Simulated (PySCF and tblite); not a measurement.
Values are calculated unless marked as measured or tabulated.
C₃H₆O, numbered as in [CH3:1][CH2:2][CH:3]=[O:4]. The same 2 conformers on PBE0-D3(BJ)/def2-SVP geometries, with only the solvent of the single-point energies changed (functional PBE0, basis set def2-TZVP, D3(BJ) where defined; PySCF).

Torsions listed: C1–C2–C3–O4. Of a mirror pair one member is shown.

```json
{"conformer": "1", "shape": "0°", "symmetry": "Cs", "dipole D": "2.71"}
{"conformer": "2", "shape": "130°", "symmetry": "C1 (pair)", "dipole D": "2.91"}
```

Energies (kcal/mol) above conformer 1 and its weight at 298.15 K (thermal terms from GFN2-xTB):

```
    solvent  E(2) − E(1)  weight of 1 (%)  dipole of 1 (D)  of 2
  gas phase         1.13               80             2.71  2.91
cyclohexane         1.05               78             3.04  3.22
 chloroform         1.05               78             3.33  3.48
    acetone            ?                ?                ?     ?
      water         1.10               79             3.63  3.72
```

Task: What does acetone give?

Result: E(2) − E(1) = 1.09 kcal/mol, weight of conformer 1 79 %, dipoles 3.57 and 3.67 D.

Task: How much does the choice of solvent matter?

Result: The widest range is that of E(2) − E(1), which runs from 1.05 (chloroform) to 1.13 kcal/mol (gas phase), a spread of 0.08, against RT = 0.59.

Timing: 5 timed runs behind this (inputs of 10 atoms) took 25 to 30 s of wall time each (median 26 s), on one thread of Arm Neoverse N1. The hosts were shared with other jobs, which can slow a run.
